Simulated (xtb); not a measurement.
Input for xtb: GFN2-xTB on C2H4 (SMILES C=C), a point of a bond scan (R = 3.467 Å).

```
$ xtb mol.xyz --gfn 2 --sp --chrg 0 --uhf 0
6

C     -0.66203009    -0.00497945    -0.01848744
C      0.66203009     0.00497945     0.01848744
H     -2.50892977     2.92860333     0.01570235
H     -1.22384631    -0.93029085    -0.06097800
H      1.23918624    -0.91176517     0.00780313
H      1.22384631     0.93029085     0.06097800
```

Question: What total energy does the run end on?

Answer: -6.0597 hartree.
